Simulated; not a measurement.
Born–Oppenheimer molecular dynamics of CHNaS (4 atoms, charge 0, multiplicity 1). It starts from a relaxed structure.

Method: RKS PBE0-D4/def2-SVP.

```yaml
ensemble: NVE (Milne-controlled integrator)
time_step: 0.5 fs
steps_asked: 100
starting_velocities_drawn_for: 1000 K
seed: 194680
```

First frame:

```xyz
4
Properties=species:S:1:pos:R:3
Na 1.231 -0.136 1.507
C -0.194 -0.388 -0.247
S -0.185 1.281 -0.196
H -0.852 -0.758 -1.063
```

(1) What does the run give?

(2) What happens to the structure?

(3) How do temperature and energy run in time?

## Answers

(1) All steps were run.

| Quantity | Value |
| --- | --- |
| steps done | 100 |
| time covered | 50 fs |
| mean temperature over the second half | 341 K |
| spread of the potential energy over the second half | 9.6 meV per atom |
| mean potential energy of the second half above the start | 42.6 meV per atom |

The conserved energy stayed within 0.071 meV per atom of its start (net change -0.012 meV per atom), so the integration is sound. A run of 0.05 ps of so small a system gives no equilibrium averages.

(2) The same pairs are bonded in the first frame and the last. Pairs count as bonded within 1.25 times the sum of covalent radii (0.12 Å more for H–H). This is one draw of velocities; another would differ in detail.

(3) 
```tsv
time (fs)	T (K)	potential energy less start (eV)	conserved less start (meV/atom)
0.0	1000	0.000	0.00
4.0	648	0.091	-0.01
8.0	584	0.107	-0.02
12.0	799	0.052	-0.01
16.0	638	0.093	-0.01
20.0	377	0.161	-0.02
24.0	470	0.137	-0.01
28.0	581	0.108	-0.01
32.0	333	0.172	-0.02
36.0	214	0.203	-0.01
40.0	468	0.137	-0.01
44.0	379	0.161	-0.02
48.0	85	0.236	-0.01
```

Run time: 96 s on 1 thread of Arm Neoverse V1 (shared host), peak memory 0.089 GiB.
